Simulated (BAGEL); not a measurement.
# SiNH4 (SMILES N[SiH2]) at UHF/aug-cc-pVDZ (density fitting with qzvpp-jkfit)

Aim: the vertical doublet–quartet gap of SiNH4 at UHF/aug-cc-pVDZ (density fitting with qzvpp-jkfit), from 2 runs. 

The calculation is run with BAGEL 1.2.2.

## Step 1: The molecule

SiNH4 has 6 atoms, charge 0, and is taken as a doublet. SMILES: `N[SiH2]`. The coordinates come from a PBE0-D4/def2-TZVP relaxation. This is one conformer, not always the lowest.

Bond lengths: N1–Si2 1.725 Å, N1–H3 1.008 Å, N1–H4 1.008 Å, Si2–H5 1.493 Å, Si2–H6 1.493 Å. Angles: N1–Si2–H5 107.3°, N1–Si2–H6 107.3°, Si2–N1–H3 119.9°, Si2–N1–H4 119.9°, H5–Si2–H6 110.5°, H3–N1–H4 110.9°.

## Step 2: A single-point energy at UHF/aug-cc-pVDZ (density fitting with qzvpp-jkfit)

File input.json:

```json
{ "bagel" : [

{
  "title" : "molecule",
  "basis" : "aug-cc-pvdz.json",
  "df_basis" : "qzvpp-jkfit",
  "angstrom" : true,
  "geometry" : [
    { "atom" : "N", "xyz" : [      -0.062300,      -0.863500,       0.020900 ] },
    { "atom" : "Si", "xyz" : [       0.307400,       0.815300,       0.161600 ] },
    { "atom" : "H", "xyz" : [       0.565000,      -1.475900,      -0.476400 ] },
    { "atom" : "H", "xyz" : [      -0.503600,      -1.346500,       0.787600 ] },
    { "atom" : "H", "xyz" : [       0.657400,       1.307800,      -1.204100 ] },
    { "atom" : "H", "xyz" : [      -0.921600,       1.498900,       0.664300 ] }
  ]
},

{
  "title" : "uhf",
  "nopen" : 1
},

{
  "title" : "print",
  "file" : "orbitals.molden",
  "orbitals" : true
}

]}
```

The basis set aug-cc-pVDZ is read from a file made from the Basis Set Exchange's data (not shown).

Command:

```sh
$ BAGEL_NUM_THREADS=1 BAGEL input.json > input.out
```

The log of the run:

```text
* using 1 threads per process

  ===============================================================
  ===============================================================

  *** Geometry ***

  { "atom" : "N", "xyz" : [     -0.117730,     -1.631779,      0.039495 ] },
  { "atom" : "Si", "xyz" : [      0.580902,      1.540694,      0.305380 ] },
  { "atom" : "H", "xyz" : [      1.067695,     -2.789047,     -0.900266 ] },
  { "atom" : "H", "xyz" : [     -0.951666,     -2.544516,      1.488348 ] },
  { "atom" : "H", "xyz" : [      1.242306,      2.471384,     -2.275419 ] },
  { "atom" : "H", "xyz" : [     -1.741572,      2.832510,      1.255345 ] },

  Number of auxiliary basis functions:      277

  Since a DF basis is specified, we compute 2- and 3-index integrals:
    o Being stored without compression. Storage requirement is 0.016 GB

  Number of basis functions:       86
  Number of electrons      :       25

    * METHOD: MOLECULE                             0.12

  *** Open-shell HF ***

  === Nuclear Repulsion ===
    57.5910712154

      * DIIS with orbital gradients will be used.

  === UHF iteration (aug-cc-pvdz.json) ===
      0       -345.33256109          0.05622935           0.04
      1       -345.52046402          0.04856376           0.07
      2       -345.62097471          0.02745133           0.04
      3       -345.69449238          0.00283067           0.07
      4       -345.69615628          0.00071949           0.05
      5       -345.69638723          0.00030731           0.06
      6       -345.69644577          0.00008105           0.05
      7       -345.69645153          0.00003100           0.06
      8       -345.69645311          0.00001180           0.06
      9       -345.69645347          0.00000456           0.05
     10       -345.69645351          0.00000269           0.06
     11       -345.69645354          0.00000159           0.05
     12       -345.69645355          0.00000057           0.06
     13       -345.69645355          0.00000015           0.05
     14       -345.69645355          0.00000006           0.05
     15       -345.69645355          0.00000003           0.04
     16       -345.69645355          0.00000002           0.06
     17       -345.69645355          0.00000001           0.05
    * SCF iteration converged.

    * S^2 (UHF) is 0.7563

    * Permanent dipole moment:
           (   -0.124590,     0.501484,    -0.156584) a.u.

    * METHOD: UHF                                  1.07

    * METHOD: PRINT                                0.01

  ===============================================================
```

It took 1.4 s on 1 thread of Intel Xeon Platinum 8375C at 2.90GHz (Ice Lake), shared host; peak memory 0.079 GiB.

## Step 3: The quartet at the same level

File calc.json:

```json
{ "bagel" : [

{
  "title" : "molecule",
  "basis" : "aug-cc-pvdz.json",
  "df_basis" : "qzvpp-jkfit",
  "angstrom" : "true",
  "geometry" : [
    { "atom" : "N", "xyz" : [      -0.062300,      -0.863500,       0.020900 ] },
    { "atom" : "Si", "xyz" : [       0.307400,       0.815300,       0.161600 ] },
    { "atom" : "H", "xyz" : [       0.565000,      -1.475900,      -0.476400 ] },
    { "atom" : "H", "xyz" : [      -0.503600,      -1.346500,       0.787600 ] },
    { "atom" : "H", "xyz" : [       0.657400,       1.307800,      -1.204100 ] },
    { "atom" : "H", "xyz" : [      -0.921600,       1.498900,       0.664300 ] }
  ]
},

{
  "title" : "uhf",
  "charge" : 0,
  "nopen" : 3
},

{
  "title" : "print",
  "file" : "orbitals.molden",
  "orbitals" : "true"
}

]}
```

The basis set aug-cc-pVDZ is read from a file made from the Basis Set Exchange's data (not shown).

Command:

```sh
$ BAGEL_NUM_THREADS=1 BAGEL calc.json > calc.out
```

The log of the run:

```text
* using 1 threads per process

  ===============================================================
  ===============================================================

  *** Geometry ***

  { "atom" : "N", "xyz" : [     -0.117730,     -1.631779,      0.039495 ] },
  { "atom" : "Si", "xyz" : [      0.580902,      1.540694,      0.305380 ] },
  { "atom" : "H", "xyz" : [      1.067695,     -2.789047,     -0.900266 ] },
  { "atom" : "H", "xyz" : [     -0.951666,     -2.544516,      1.488348 ] },
  { "atom" : "H", "xyz" : [      1.242306,      2.471384,     -2.275419 ] },
  { "atom" : "H", "xyz" : [     -1.741572,      2.832510,      1.255345 ] },

  Number of auxiliary basis functions:      277

  Since a DF basis is specified, we compute 2- and 3-index integrals:
    o Being stored without compression. Storage requirement is 0.016 GB

  Number of basis functions:       86
  Number of electrons      :       25

    * METHOD: MOLECULE                             0.12

  *** Open-shell HF ***

  === Nuclear Repulsion ===
    57.5910712154

      * DIIS with orbital gradients will be used.

  === UHF iteration (aug-cc-pvdz.json) ===
      0       -344.85925729          0.05836278           0.06
      1       -344.85284405          0.08504953           0.06
      2       -344.75973325          0.06565768           0.06
      3       -345.41436247          0.02607506           0.07
      4       -345.49406760          0.00579134           0.05
      5       -345.50244739          0.00097097           0.06
      6       -345.50317687          0.00058373           0.05
      7       -345.50361245          0.00020620           0.06
      8       -345.50365452          0.00007436           0.06
      9       -345.50366164          0.00003034           0.05
     10       -345.50366273          0.00001220           0.07
     11       -345.50366299          0.00000455           0.05
     12       -345.50366303          0.00000212           0.07
     13       -345.50366304          0.00000087           0.05
     14       -345.50366304          0.00000035           0.06
     15       -345.50366304          0.00000011           0.06
     16       -345.50366304          0.00000005           0.05
     17       -345.50366304          0.00000003           0.07
     18       -345.50366304          0.00000001           0.05
     19       -345.50366304          0.00000001           0.07
    * SCF iteration converged.

    * S^2 (UHF) is 3.7608

    * Permanent dipole moment:
           (    0.071321,    -1.214570,     0.184558) a.u.

    * METHOD: UHF                                  1.27

    * METHOD: PRINT                                0.01

  ===============================================================
```

Wall time 1.6 s (1 thread of Intel Xeon Platinum 8375C at 2.90GHz (Ice Lake), shared host); peak memory 0.079 GiB.

## Step 4: Outcome

At UHF/aug-cc-pVDZ (density fitting with qzvpp-jkfit):

```
                                        quantity          value
                           doublet: total energy  -345.69645 Eh
                          doublet: dipole moment         1.37 D
                                   doublet: ⟨S²⟩          0.756
                           quartet: total energy  -345.50366 Eh
                          quartet: dipole moment         3.13 D
                                   quartet: ⟨S²⟩          3.761
vertical energy of the quartet above the doublet       5.246 eV
```

What this shows: At this shape the quartet lies 5.25 eV (121 kcal/mol) above the doublet.
